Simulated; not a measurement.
Debugging a single point from an input written key by key of C4H5NO, SMILES O=CNC1C=C1 (the Python package of the program (0.2.0)).

Contents of `input.yaml`:
```yaml
crystal:
  periodic: [false, false, false]
  atoms:
    - { symbol: O, position: [-2.0691, -0.9364, -1.2986] }
    - { symbol: C, position: [-1.9375, -0.1571, -0.3659] }
    - { symbol: "N", position: [-0.7526, 0.2344, 0.2069] }
    - { symbol: C, position: [0.5076, -0.2411, -0.2371] }
    - { symbol: C, position: [1.636, 0.6293, -0.1135] }
    - { symbol: C, position: [1.558, -0.3618, 0.7263] }
    - { symbol: H, position: [-2.8008, 0.3248, 0.1226] }
    - { symbol: H, position: [-0.7865, 0.8899, 0.978] }
    - { symbol: H, position: [0.5104, -0.9423, -1.0643] }
    - { symbol: H, position: [2.161, 1.4722, -0.4872] }
    - { symbol: H, position: [1.9735, -0.9118, 1.5329] }
basis:
  gaussian: { orbitals: def2-SVP }
hamiltonian:
  xc: b3lyp
output:
  forces: true
```

Script `run_deck.py`:
```python
# -*- coding: utf-8 -*-
import dft as az
import numpy as np


def main():
    session = az.Session.from_deck("input.yaml")
    r = session.plan(threads=1).execute().report

    for key in ("converged", "free_energy_ev", "reference_energy_ev", "n_frozen", "n_occupied", "n_virtual"):
        print(f"{key:22s} {r[key]}")
    symbols = ["O", "C", "N", "C", "C", "C", "H", "H", "H", "H", "H"]

    print("forces (eV/A)")
    for symbol, f in zip(symbols, r["forces_ev_ang"]):
        print(f"  {symbol:2s} {f[0]:9.4f} {f[1]:9.4f} {f[2]:9.4f}")
    charges = r["charge_distribution"]
    print("dipole moment", round(4.803205 * float(np.linalg.norm(charges["dipole_moment_e_ang"])), 3), "D")
    print("Mulliken:", [(s, round(q, 3)) for s, q in zip(symbols, charges["mulliken_charges_e"])])


if __name__ == "__main__":
    main()
```

```console
$ python run_deck.py
Traceback (most recent call last):
  File "run_deck.py", line 23, in <module>
    main()
    ~~~~^^
  File "run_deck.py", line 7, in main
    session = az.Session.from_deck("input.yaml")
dft.RefusalError: invalid value for `crystal.atoms`: an atom of a molecule in open space has symbol and position_ang alone
$ echo $?
1
```

Find the fault and give the corrected script.

The fault: fractional positions on molecule. Mended:

```diff
--- input.yaml
+++ input.yaml
@@ -4,11 +4,11 @@
-    - { symbol: O, position: [-2.0691, -0.9364, -1.2986] }
-    - { symbol: C, position: [-1.9375, -0.1571, -0.3659] }
-    - { symbol: "N", position: [-0.7526, 0.2344, 0.2069] }
-    - { symbol: C, position: [0.5076, -0.2411, -0.2371] }
-    - { symbol: C, position: [1.636, 0.6293, -0.1135] }
-    - { symbol: C, position: [1.558, -0.3618, 0.7263] }
-    - { symbol: H, position: [-2.8008, 0.3248, 0.1226] }
-    - { symbol: H, position: [-0.7865, 0.8899, 0.978] }
-    - { symbol: H, position: [0.5104, -0.9423, -1.0643] }
-    - { symbol: H, position: [2.161, 1.4722, -0.4872] }
-    - { symbol: H, position: [1.9735, -0.9118, 1.5329] }
+    - { symbol: O, position_ang: [-2.0691, -0.9364, -1.2986] }
+    - { symbol: C, position_ang: [-1.9375, -0.1571, -0.3659] }
+    - { symbol: "N", position_ang: [-0.7526, 0.2344, 0.2069] }
+    - { symbol: C, position_ang: [0.5076, -0.2411, -0.2371] }
+    - { symbol: C, position_ang: [1.636, 0.6293, -0.1135] }
+    - { symbol: C, position_ang: [1.558, -0.3618, 0.7263] }
+    - { symbol: H, position_ang: [-2.8008, 0.3248, 0.1226] }
+    - { symbol: H, position_ang: [-0.7865, 0.8899, 0.978] }
+    - { symbol: H, position_ang: [0.5104, -0.9423, -1.0643] }
+    - { symbol: H, position_ang: [2.161, 1.4722, -0.4872] }
+    - { symbol: H, position_ang: [1.9735, -0.9118, 1.5329] }
```

With that change:

Output of `python run_deck.py`:
```text
converged              True
free_energy_ev         -7757.987881496209
reference_energy_ev    -7757.987881496209
n_frozen               0
n_occupied             [22, 22]
n_virtual              [87, 87]
forces (eV/A)
  O     0.2549    0.4854    0.5976
  C     0.3585   -0.3841   -0.4216
  N    -1.8695   -0.4860   -0.7468
  C    -1.2989   -0.8806   -1.1608
  C     1.5098    0.4481    0.6973
  C     1.5129    0.4765    0.6747
  H    -0.3948    0.2122    0.2142
  H     0.0936    0.0377    0.0531
  H    -0.9837   -0.2541   -0.3915
  H     0.4635    0.8685   -0.3479
  H     0.3539   -0.5234    0.8317
dipole moment 4.14 D
Mulliken: [('O', -0.278), ('C', 0.189), ('N', -0.127), ('C', 0.202), ('C', -0.049), ('C', -0.049), ('H', -0.029), ('H', 0.106), ('H', 0.037), ('H', -0.001), ('H', -0.001)]
```

What to keep in mind:
- Total energies depend on the basis set; only differences at equal settings carry meaning.
- The geometry is a force-field or estimated start, not a minimum of this method, and the basis set is short of its limit.
- Finished in 5.4 s on 1 thread of Arm Neoverse V1, on a shared host, peak memory 0.27 GiB.
